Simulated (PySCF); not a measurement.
Gas-phase reaction: 2 t-C2H2Cl2 + 5 C2H4 = 4 CH2Cl + 2 C5H8 (cyclic)

Method: PySCF energies (xtb for GFN2) plus ideal-gas RRHO corrections (1 bar). † marks an energy on the PBE0/def2-TZVP geometry and frequencies; other levels use their own. MP2 and CCSD(T) freeze the core. Open shells (unrestricted): CH2Cl (multiplicity 2); the rest are closed-shell singlets. GFN2 has no spin-polarisation term. B3LYP is the form with VWN-RPA correlation. CH2Cl: computed as isolated molecules; such fragments, hydroxides, amides, oligomers or adducts are transient or little studied in the gas. MP2 isn't extrapolated to the basis-set limit; its ΔH°(298 K) is 221.9 kJ in def2-SVP and 248.2 kJ in def2-TZVPP. CCSD(T) isn't extrapolated to the basis-set limit. The harmonic model lacks anharmonicity and excited electronic states, which grow with temperature; levels with a mode under 35 cm⁻¹ are left out.

```json
[
 {"level": "B3LYP/def2-TZVP†", "ΔE electronic, kJ": "280", "ΔH°(298 K), kJ": "279", "ΔS°(298 K), J/K": "-110", "ΔG°(1200 K), kJ": "404"},
 {"level": "BLYP/def2-TZVP†", "ΔE electronic, kJ": "335", "ΔH°(298 K), kJ": "335", "ΔS°(298 K), J/K": "-110", "ΔG°(1200 K), kJ": "459"},
 {"level": "CCSD(T)/def2-SVP†", "ΔE electronic, kJ": "242", "ΔH°(298 K), kJ": "242", "ΔS°(298 K), J/K": "-110", "ΔG°(1200 K), kJ": "366"},
 {"level": "GFN2-xTB", "ΔE electronic, kJ": "245", "ΔH°(298 K), kJ": "248", "ΔS°(298 K), J/K": "-89", "ΔG°(1200 K), kJ": "350"},
 {"level": "M06-2X/def2-TZVP†", "ΔE electronic, kJ": "257", "ΔH°(298 K), kJ": "256", "ΔS°(298 K), J/K": "-110", "ΔG°(1200 K), kJ": "381"},
 {"level": "MP2/def2-TZVPP†", "ΔE electronic, kJ": "249", "ΔH°(298 K), kJ": "248", "ΔS°(298 K), J/K": "-110", "ΔG°(1200 K), kJ": "373"},
 {"level": "PBE/def2-TZVP†", "ΔE electronic, kJ": "227", "ΔH°(298 K), kJ": "226", "ΔS°(298 K), J/K": "-110", "ΔG°(1200 K), kJ": "351"},
 {"level": "PBE0/def2-TZVP", "ΔE electronic, kJ": "166", "ΔH°(298 K), kJ": "166", "ΔS°(298 K), J/K": "-110", "ΔG°(1200 K), kJ": "290"},
 {"level": "ωB97M-V/def2-TZVP†", "ΔE electronic, kJ": "241", "ΔH°(298 K), kJ": "241", "ΔS°(298 K), J/K": "-110", "ΔG°(1200 K), kJ": "365"}
]
```
ΔH° is lowest at PBE0/def2-TZVP and highest at BLYP/def2-TZVP†. No reference value is set beside these.
